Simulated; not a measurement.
in.yaml

```yaml
crystal:
  periodic: [false, false, false]
  atoms:
    - {symbol: B, position_ang: [0.000000, 0.000000, 0.284263]}
    - {symbol: S, position_ang: [0.000000, 0.000000, -2.938500]}
    - {symbol: H, position_ang: [0.000000, 0.000000, 2.654238]}
basis:
  gaussian: {orbitals: def2-mTZVP}
magnetization: {spin_polarized: false}
correlation: {method: ccsd, electrons: outside_noble_gas}
```

```sh
$ dft run in.yaml --threads 1 --pin off --events-out ev --progress --plain --max-ram 2393MiB
```

The program prints:

```
402 factors; integrals over basis functions are off by at most 3.6e-4 eV
mean field evaluation 1: about -11479.3668 eV, gradient 3.8e1 eV
mean field evaluation 2: about -11479.3673 eV, gradient 3.8e1 eV
mean field evaluation 4: about -11491.7315 eV, gradient 2.0e1 eV
mean field evaluation 8: about -11494.8731 eV, gradient 5.0e-1 eV
mean field evaluation 16: about -11371.3366 eV, gradient 1.0e2 eV
mean field evaluation 32: about -11494.4048 eV, gradient 1.8e-6 eV
mean field evaluation 64: about -11494.4052 eV, gradient 1.6e-1 eV
mean field evaluation 96: about -11494.4048 eV, gradient 5.7e-6 eV
mean field evaluation 128: about -11494.4051 eV, gradient 3.0e-1 eV
mean field evaluation 160: about -11488.1392 eV, gradient 2.1e0 eV
...
mean field -11494.87398711 eV, -422.4288275210 hartree, gradient 2.9e-6 eV, S^2 0.000000; 8 other end points of the search recorded, 0 dependent functions left out; unrestricted orbitals would lower it
...
mean field evaluation 608: about -11497.5324 eV, gradient 2.7e-4 eV
mean field evaluation 640: about -11497.5927 eV, gradient 3.1e-1 eV
mean field evaluation 672: about -11497.5990 eV, gradient 1.1e-1 eV
mean field evaluation 704: about -11497.5324 eV, gradient 3.6e-4 eV
mean field evaluation 736: about -11494.8740 eV, gradient 1.2e-4 eV
mean field evaluation 768: about -11494.6574 eV, gradient 6.9e-1 eV
determinant -11494.87398711 eV, -422.4288275210 hartree, with singles and doubles -11501.46196115 eV, -422.6709311012 hartree
determinant -11494.40484524 eV, -422.4115868752 hartree, with singles and doubles -11500.91615818 eV, -422.6508732123 hartree
determinant -11494.87398711 eV, -422.4288275210 hartree, with singles and doubles -11501.46547921 eV, -422.6710603878 hartree
determinant -11494.40484524 eV, -422.4115868752 hartree, with singles and doubles -11500.95488653 eV, -422.6522964528 hartree
unrestricted determinant -11497.59916026 eV, -422.5289757869 hartree, S^2 2.0440
6 core orbitals not correlated: weight in the atoms' cores, before any rotation towards them, 1.000 or more for the frozen orbitals, at most 0.000 for the correlated occupied ones
reference -11494.87398711 eV, -422.4288275210 hartree; 5, 5 occupied and 33, 33 virtual orbitals, 402 factors
second order -4.65994715 eV of doubles, -0.00000000 eV of singles
cycle   1  -6.59149577 eV  change   -3.7e-6 eV  update   4.3e-6
cycle   2  -6.59149613 eV  change   -3.6e-7 eV  update   3.5e-6
cycle   3  -6.59150359 eV  change   -7.5e-6 eV  update   2.8e-6
cycle   4  -6.59150511 eV  change   -1.5e-6 eV  update   1.2e-6
WARN: in the space of 8 natural orbitals, full CI finds another state of this spin 0.085 eV below this run's state, or below the method's energy where it doesn't find this run's state
WARN: the results are in doubt because among natural orbitals full CI differs from the method by -0.226 eV
Total energy: -11501.46549223 eV, -422.6710608661 hartree
In doubt: among natural orbitals full CI differs from the method by -0.226 eV
```

The T1 diagnostic is 0.043. The program found a lower state of this spin, so this energy isn't the lowest state's.

Ran on 1 thread of Arm Neoverse V1, shared host: 5.5 s wall, 0.19 GiB peak host memory.
